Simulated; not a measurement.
Zinc-blende AlP, relaxed (plane waves) with several semilocal functionals. Each gives its own volume and its own elastic constant C11:

| level | V0 (Å³/atom) | elastic constant C11 (GPa) | ln V0 | ln C11 |
|---|---|---|---|---|
| LDA | 20.052 | 132.5 | 2.9983 | 4.8866 |
| PBEsol | 20.462 | 128.0 | 3.0186 | 4.8520 |
| revPBE | 21.191 | 122.9 | 3.0536 | 4.8114 |
| RPBE | 21.294 | 122.2 | 3.0584 | 4.8057 |
| BLYP | 21.502 | 122.0 | 3.0681 | 4.8040 |

Q: Fit a straight line to ln C11 against ln V0. What does it predict for PBE, whose volume is 20.884 Å³/atom?

A: With x = ln V0 and y = ln C11: means 3.03940 and 4.83194; Σ(Δx Δy) = -0.004256, Σ(Δx²) = 0.003508, so the slope is -1.21. At x = 3.0390 the line gives y = 4.83194 + (-1.21) × (3.0390 − 3.03940) = 4.8324, or 125.5 GPa. The run with PBE gives 125.5 GPa, +0.0 % from the line. The rows used scatter about it by up to 0.7 %, while the largest value lies 9 % above the smallest.

The program's density-functional and Hartree–Fock values are scalar-relativistic unless marked +SOC, with PAW data made under PBE.

The program is a quantum-chemistry and plane-wave code.
